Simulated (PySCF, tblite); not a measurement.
**C₃H₅F₃, a complex of two parts: NMR shifts, interaction energy, spin-spin couplings and core binding energies**

Aim: the NMR shifts, interaction energy, spin-spin couplings and core binding energies of `FC(F)F` with `C=C`.

Computed with tblite 0.8.0 and PySCF 2.14.0; each step states its level. No surroundings beyond the atoms listed, unless a continuum is named. Atoms count from 0, parts from 1.

### Step 1. The system as given

11 atoms, charge 0, multiplicity 1; geometry: rigid parts in contact. Parts: 1 = atoms 0–4, `FC(F)F`, charge 0; 2 = atoms 5–10, `C=C`, charge 0.

### Step 2. Docking the parts with GFN2-xTB

Job settings and geometry (Å):

```
{"job": {"kind": "dock", "xc": "GFN2-xTB", "basis": "xTB"}, "charge": 0, "multiplicity": 1, "parts": [{"atoms": "0-4", "charge": 0, "multiplicity": 1}, {"atoms": "5-10", "charge": 0, "multiplicity": 1}]}
F      1.087770    -0.614892    -0.388202
C      0.001731     0.004971     0.058116
F     -1.063687    -0.692691    -0.317614
F     -0.060207     1.203517    -0.509847
H      0.034393     0.099094     1.157547
C      2.842623     0.101883     2.183549
C      2.897730    -0.931445     1.369923
H      2.195045     0.116693     3.045050
H      3.442131     0.983851     2.027453
H      3.544843    -0.946393     0.508243
H      2.298536    -1.813595     1.525502
```

Level: GFN2-xTB search for minima from random contacts, gas phase.

The run is started by

```
$ OMP_NUM_THREADS=1 python cluster_run.py task.json out
```

This one command runs all jobs of the session in turn.

The log of the run:

```text
step      E/eV     max force
  0    -629.04103    0.412
  1    -629.04425    0.337
  2    -629.05373    0.245
  3    -629.05732    0.203
  4    -629.06324    0.232
  5    -629.07008    0.323
  6    -629.08076    0.400
  7    -629.09413    0.437
  8    -629.10408    0.329
  9    -629.11035    0.199
 10    -629.11562    0.180
 11    -629.11973    0.090
 12    -629.12068    0.076
 13    -629.12116    0.067
 14    -629.12171    0.064
 15    -629.12204    0.053
 16    -629.12231    0.039
 17    -629.12253    0.050
 18    -629.12274    0.038
 19    -629.12289    0.036
 20    -629.12299    0.026
 21    -629.12306    0.024
 22    -629.12314    0.027
 23    -629.12323    0.027
 24    -629.12330    0.027
 25    -629.12337    0.026
 26    -629.12347    0.028
 27    -629.12360    0.036
 28    -629.12383    0.048
 29    -629.12406    0.073
 30    -629.12465    0.061
 31    -629.12524    0.108
 32    -629.12697    0.177
 33    -629.12864    0.150
 34    -629.12736    0.345
 35    -629.13109    0.107
 36    -629.13227    0.066
 37    -629.13100    0.364
 38    -629.13392    0.061
 39    -629.13460    0.059
 40    -629.13479    0.313
 41    -629.13651    0.073
 42    -629.13717    0.068
 43    -629.13843    0.083
 44    -629.13862    0.040
 45    -629.13879    0.023
 46    -629.13894    0.015
 47    -629.13899    0.018
 48    -629.13902    0.021
 49    -629.13904    0.028
 50    -629.13907    0.035
 51    -629.13912    0.035
 52    -629.13917    0.029
 53    -629.13924    0.028
 54    -629.13934    0.031
 55    -629.13947    0.030
 56    -629.13959    0.024
 57    -629.13967    0.024
 58    -629.13973    0.020
 59    -629.13977    0.034
 60    -629.13983    0.020
 61    -629.13991    0.010

distinct minima (kcal/mol above the one taken): 0.00 1.11 0.49 1.39
by PBE0-D3(BJ)/def2-SVP single points: 0.00 0.02 0.20 1.09
binding energy -1.856 kcal/mol
```

The steps of the relaxation:

| step | energy from step 0 (eV) | largest force (eV/Å) |
| --- | --- | --- |
| 0 | 0.0000 | 0.4125 |
| 2 | -0.0127 | 0.2447 |
| 4 | -0.0222 | 0.2321 |
| 6 | -0.0397 | 0.3992 |
| 8 | -0.0630 | 0.3290 |
| 10 | -0.0746 | 0.1808 |
| 12 | -0.0797 | 0.0758 |
| 14 | -0.0807 | 0.0638 |
| 16 | -0.0813 | 0.0391 |
| 18 | -0.0817 | 0.0378 |
| 20 | -0.0820 | 0.0260 |
| 22 | -0.0821 | 0.0266 |
| 24 | -0.0823 | 0.0268 |
| 26 | -0.0824 | 0.0275 |
| 28 | -0.0828 | 0.0488 |
| 30 | -0.0836 | 0.0617 |
| 32 | -0.0859 | 0.1767 |
| 34 | -0.0863 | 0.3450 |
| 36 | -0.0912 | 0.0657 |
| 38 | -0.0929 | 0.0613 |
| 40 | -0.0938 | 0.3132 |
| 42 | -0.0961 | 0.0682 |
| 44 | -0.0976 | 0.0394 |
| 46 | -0.0979 | 0.0154 |
| 48 | -0.0980 | 0.0214 |
| 50 | -0.0980 | 0.0348 |
| 52 | -0.0981 | 0.0290 |
| 54 | -0.0983 | 0.0314 |
| 56 | -0.0986 | 0.0241 |
| 58 | -0.0987 | 0.0194 |
| 60 | -0.0988 | 0.0199 |
| 61 | -0.0989 | 0.0095 |

Close pairs (by a distance rule), those that changed most:

| bond | before (Å) | after (Å) | change (Å) |
| --- | --- | --- | --- |
| C1–H4 | 1.104 | 1.106 | +0.002 |
| F0–C1 | 1.328 | 1.330 | +0.002 |
| C5–C6 | 1.316 | 1.318 | +0.002 |
| C1–F3 | 1.328 | 1.329 | +0.002 |
| C1–F2 | 1.328 | 1.329 | +0.001 |
| C6–H9 | 1.078 | 1.078 | +0.001 |
| C6–H10 | 1.078 | 1.078 | +0.000 |
| C5–H8 | 1.078 | 1.078 | +0.000 |

Contacts between the parts in the structure taken on (a selection, picked against the atoms' radii; other short pairs can be missing):

| atoms | distance (Å) | kind (by distance and angle) | angle (°) |
| --- | --- | --- | --- |
| H4···C6 | 2.51 | inside the van der Waals sum | – |

Minima and a leading contact of each: 0.00 kcal/mol, H4···C6 2.51 Å (inside the van der Waals sum); 1.11 kcal/mol, F2···H7 2.76 Å (at van der Waals distance); 0.49 kcal/mol, F0···C5 3.18 Å (at van der Waals distance); 1.39 kcal/mol, F2···H8 2.79 Å (at van der Waals distance).

### Step 3. Optimising the geometry at PBE0-D3(BJ)/def2-SVPD

Job settings and geometry (Å):

```
{"job": {"xc": "PBE0", "basis": "def2-SVPD", "d3": "d3bj", "grid": 2, "kind": "geom", "shake": 0.01}, "charge": 0, "multiplicity": 1, "parts": [{"atoms": "0-4", "charge": 0, "multiplicity": 1}, {"atoms": "5-10", "charge": 0, "multiplicity": 1}]}
F      0.376313    -0.531646    -1.354221
C      0.039495     0.017819    -0.180686
F     -1.131715    -0.500067     0.210642
F     -0.087247     1.333758    -0.343050
H      0.840870    -0.186921     0.549152
C      2.752032     0.112014     2.302187
C      2.985659    -0.994358     1.611958
H      2.238970     0.100109     3.236760
H      3.100804     1.077452     1.990904
H      3.509799    -0.984777     0.686433
H      2.628615    -1.960889     1.959939
```

The log of the run:

```text
step   0  E = -416.11407519  max force = 0.018343
step   1  E = -416.11617565  max force = 0.004815
step   2  E = -416.11621791  max force = 0.001750
step   3  E = -416.11623984  max force = 0.000354
step   4  E = -416.11624170  max force = 0.000331
optimisation converged
```

Run time: 45 s. Hardware: 1 thread of Intel Xeon Platinum 8488C, shared host; peak memory 0.78 GiB.

Along the way:

| step | energy from step 0 (eV) | largest force component (eV/Å) |
| --- | --- | --- |
| 0 | 0.0000 | 0.9432 |
| 1 | -0.0572 | 0.2476 |
| 2 | -0.0583 | 0.0900 |
| 3 | -0.0589 | 0.0182 |
| 4 | -0.0590 | 0.0170 |

Close pairs (by a distance rule), those that changed most:

| bond | before (Å) | after (Å) | change (Å) |
| --- | --- | --- | --- |
| C6–H9 | 1.064 | 1.093 | +0.029 |
| C5–H7 | 1.066 | 1.093 | +0.026 |
| C5–H8 | 1.073 | 1.093 | +0.020 |
| C5–C6 | 1.325 | 1.332 | +0.008 |
| C1–F2 | 1.339 | 1.334 | -0.005 |
| C6–H10 | 1.088 | 1.093 | +0.005 |
| F0–C1 | 1.339 | 1.334 | -0.005 |
| C1–H4 | 1.103 | 1.099 | -0.004 |

The final coordinates are the input of the step that follows.

| at the end point | value |
| --- | --- |
| rotational constants (GHz, main isotopes) | 4.665, 1.291, 1.246 |
| dipole moment (D) | 2.09 |

Contacts at the end point (a selection, picked against the atoms' radii; other short pairs can be missing):

| atoms | distance (Å) | kind (by distance and angle) | angle (°) |
| --- | --- | --- | --- |
| H4···C6 | 2.72 | inside the van der Waals sum | – |

Against the parts relaxed at this level the binding energy is -2.72 kcal/mol, without counterpoise.

### Step 4. Nuclear shieldings: PBE0/pcSseg-2

Job settings and geometry (Å):

```
{"job": {"kind": "nmr", "xc": "PBE0", "basis": "pcSseg-2"}, "charge": 0, "multiplicity": 1, "parts": [{"atoms": "0-4", "charge": 0, "multiplicity": 1}, {"atoms": "5-10", "charge": 0, "multiplicity": 1}]}
F      0.305928    -0.511469    -1.394390
C     -0.024981     0.047817    -0.229419
F     -1.209321    -0.435207     0.147992
F     -0.148077     1.363095    -0.413684
H      0.740298    -0.163897     0.530006
C      2.827199     0.081064     2.360329
C      3.055254    -1.030845     1.662369
H      2.288848     0.061310     3.310839
H      3.178609     1.055617     2.013332
H      3.601698    -1.012529     0.716348
H      2.711848    -2.006498     2.014217
```

With the program's defaults for keys left out, this is: GIAO PBE0/pcSseg-2 NMR shielding, non-relativistic, gas phase.

The log of the run:

```text
coarse grid: 9616 points
cycle   1  E = -416.4542270896  dE =  5.859e-01  |g| = 8.753e-01  |ddm| = 2.037e+00
cycle   2  E = -416.3399862698  dE =  1.142e-01  |g| = 1.262e+00  |ddm| = 8.205e-01
cycle   3  E = -416.5800187643  dE = -2.400e-01  |g| = 5.285e-02  |ddm| = 4.735e-01
cycle   4  E = -416.5803997260  dE = -3.810e-04  |g| = 2.926e-02  |ddm| = 4.309e-02
cycle   5  E = -416.5805968130  dE = -1.971e-04  |g| = 2.963e-03  |ddm| = 1.837e-02
cycle   6  E = -416.5805982132  dE = -1.400e-06  |g| = 9.885e-04  |ddm| = 1.893e-03
final grid: 95296 points
cycle   7  E = -416.5783862787  dE = -9.981e-05  |g| = 6.659e-03  |ddm| = 3.252e-02
cycle   8  E = -416.5783836604  dE =  2.618e-06  |g| = 7.839e-03  |ddm| = 7.492e-03
cycle   9  E = -416.5783962814  dE = -1.262e-05  |g| = 9.713e-04  |ddm| = 4.003e-03
cycle  10  E = -416.5783964254  dE = -1.439e-07  |g| = 3.957e-04  |ddm| = 6.760e-04
cycle  11  E = -416.5783964586  dE = -3.322e-08  |g| = 1.250e-04  |ddm| = 2.520e-04
cycle  12  E = -416.5783964618  dE = -3.209e-09  |g| = 2.810e-05  |ddm| = 7.410e-05
cycle  13  E = -416.5783964619  dE = -1.605e-10  |g| = 6.069e-06  |ddm| = 1.634e-05
converged SCF energy = -416.5783964619

GIAO shielding tensors (ppm)
atom      isotropic    diamagn.    paramagn.     s11        s22        s33       span
  0 F      266.070     470.395    -204.324    175.544    275.694    346.973    171.428
  1 C       57.376     241.091    -183.715     42.935     64.557     64.636     21.700
  2 F      265.741     470.663    -204.922    175.919    274.434    346.870    170.951
  3 F      265.970     470.635    -204.665    175.480    275.497    346.932    171.453
  4 H       24.309      34.040      -9.731     20.134     20.316     32.478     12.344
  5 C       46.779     255.432    -208.653    -82.773     53.823    169.288    252.060
  6 C       47.190     256.017    -208.827    -82.268     54.405    169.433    251.701
  7 H       25.344      30.410      -5.066     22.039     25.874     28.118      6.079
  8 H       25.342      30.902      -5.560     21.873     26.004     28.148      6.275
  9 H       25.345      31.188      -5.843     21.840     26.238     27.956      6.117
 10 H       25.367      30.724      -5.357     22.039     26.045     28.018      5.979

== part 1 alone, relaxed ==
coarse grid: 4968 points
cycle   1  E = -337.9580698018  dE =  6.062e-01  |g| = 8.361e-01  |ddm| = 1.401e+00
cycle   2  E = -337.8469538807  dE =  1.111e-01  |g| = 1.232e+00  |ddm| = 7.398e-01
cycle   3  E = -338.0662480583  dE = -2.193e-01  |g| = 2.845e-02  |ddm| = 4.373e-01
cycle   4  E = -338.0663364825  dE = -8.842e-05  |g| = 1.346e-02  |ddm| = 1.795e-02
cycle   5  E = -338.0663621208  dE = -2.564e-05  |g| = 1.994e-03  |ddm| = 6.683e-03
cycle   6  E = -338.0663629041  dE = -7.833e-07  |g| = 2.672e-04  |ddm| = 1.436e-03
final grid: 51392 points
cycle   7  E = -338.0630122931  dE = -6.029e-05  |g| = 3.969e-03  |ddm| = 1.892e-02
cycle   8  E = -338.0630109931  dE =  1.300e-06  |g| = 5.143e-03  |ddm| = 3.648e-03
cycle   9  E = -338.0630151467  dE = -4.154e-06  |g| = 4.264e-04  |ddm| = 1.901e-03
cycle  10  E = -338.0630151705  dE = -2.384e-08  |g| = 1.755e-04  |ddm| = 2.865e-04
cycle  11  E = -338.0630151752  dE = -4.649e-09  |g| = 2.131e-05  |ddm| = 8.414e-05
cycle  12  E = -338.0630151752  dE = -3.445e-11  |g| = 1.102e-05  |ddm| = 1.016e-05
converged SCF energy = -338.0630151752

GIAO shielding tensors (ppm)
atom      isotropic    diamagn.    paramagn.     s11        s22        s33       span
  0 F      262.081     468.041    -205.959    174.692    267.809    343.743    169.050
  1 C       57.578     237.125    -179.548     40.786     65.959     65.988     25.201
  2 F      262.153     468.017    -205.864    174.847    268.066    343.547    168.700
  3 F      262.107     468.035    -205.928    174.742    267.944    343.635    168.893
  4 H       24.934      27.979      -3.045     22.778     22.780     29.243      6.465

== part 2 alone, relaxed ==
coarse grid: 4656 points
cycle   1  E = -78.4917219913  dE = -1.258e-02  |g| = 2.745e-01  |ddm| = 1.467e+00
cycle   2  E = -78.4902335946  dE =  1.488e-03  |g| = 2.863e-01  |ddm| = 3.504e-01
cycle   3  E = -78.5120947084  dE = -2.186e-02  |g| = 5.464e-03  |ddm| = 1.783e-01
cycle   4  E = -78.5121040001  dE = -9.292e-06  |g| = 5.713e-04  |ddm| = 6.230e-03
final grid: 43904 points
cycle   5  E = -78.5133051255  dE = -3.594e-05  |g| = 4.652e-03  |ddm| = 1.871e-02
cycle   6  E = -78.5133046824  dE =  4.431e-07  |g| = 4.847e-03  |ddm| = 5.552e-03
cycle   7  E = -78.5133108330  dE = -6.151e-06  |g| = 7.931e-05  |ddm| = 2.989e-03
cycle   8  E = -78.5133108342  dE = -1.126e-09  |g| = 2.182e-05  |ddm| = 5.965e-05
cycle   9  E = -78.5133108342  dE = -8.754e-11  |g| = 1.276e-06  |ddm| = 1.351e-05
converged SCF energy = -78.5133108342

GIAO shielding tensors (ppm)
atom      isotropic    diamagn.    paramagn.     s11        s22        s33       span
  0 C       49.247     252.443    -203.196    -79.110     59.116    167.734    246.844
  1 C       49.246     252.443    -203.197    -79.110     59.114    167.734    246.844
  2 H       25.493      30.638      -5.145     22.569     25.413     28.497      5.928
  3 H       25.493      30.636      -5.144     22.569     25.414     28.496      5.927
  4 H       25.493      30.637      -5.144     22.569     25.413     28.497      5.928
  5 H       25.493      30.638      -5.145     22.569     25.414     28.495      5.927
```

Run time: 41 s. Hardware: 1 thread of Intel Xeon Platinum 8488C, shared host; peak memory 1.1 GiB.

No reference compound was run at this level, so shieldings alone are listed.

| atoms | environment | σ (ppm) |
| --- | --- | --- |
| C5 | carbon bonded to C, 2 H | 46.8 |
| C6 | carbon bonded to C, 2 H | 47.2 |
| C1 | carbon bonded to 3 F, H | 57.4 |
| H4 | hydrogen on a carbon bonded to 3 F | 24.31 |
| H8 | hydrogen on a carbon bonded to C | 25.34 |
| H7 | hydrogen on a carbon bonded to C | 25.34 |
| H9 | hydrogen on a carbon bonded to C | 25.34 |
| H10 | hydrogen on a carbon bonded to C | 25.37 |
| F2 | fluorine bonded to C | 265.7 |
| F3 | fluorine bonded to C | 266.0 |
| F0 | fluorine bonded to C | 266.1 |

The run also stored atomic charges by several schemes (e):

| atoms | Mulliken | IAO | Hirshfeld | ESP fit |
| --- | --- | --- | --- | --- |
| F0 | -0.24 | -0.29 | -0.10 | -0.22 |
| C1 | 0.74 | 0.71 | 0.22 | 0.64 |
| F2 | -0.24 | -0.29 | -0.10 | -0.22 |
| F3 | -0.24 | -0.29 | -0.10 | -0.22 |
| C5 | -0.14 | -0.31 | -0.09 | -0.32 |
| C6 | -0.15 | -0.31 | -0.09 | -0.33 |

Mayer bond orders: F0–C1 1.03, C1–F2 1.03, C1–F3 1.03, C5–C6 1.90.

What binding changes (parts relaxed alone, same level, their own basis):

| atom | σ alone (ppm) | σ in the cluster | shift on binding (ppm) |
| --- | --- | --- | --- |
| F0 | 262.08 | 266.07 | -3.99 |
| F3 | 262.11 | 265.97 | -3.86 |
| F2 | 262.15 | 265.74 | -3.59 |
| C5 | 49.25 | 46.78 | +2.47 |
| C6 | 49.25 | 47.19 | +2.06 |
| H4 | 24.93 | 24.31 | +0.62 |
| H8 | 25.49 | 25.34 | +0.15 |
| H7 | 25.49 | 25.34 | +0.15 |
| H9 | 25.49 | 25.34 | +0.15 |

(Part 1 of 3 ends here.)
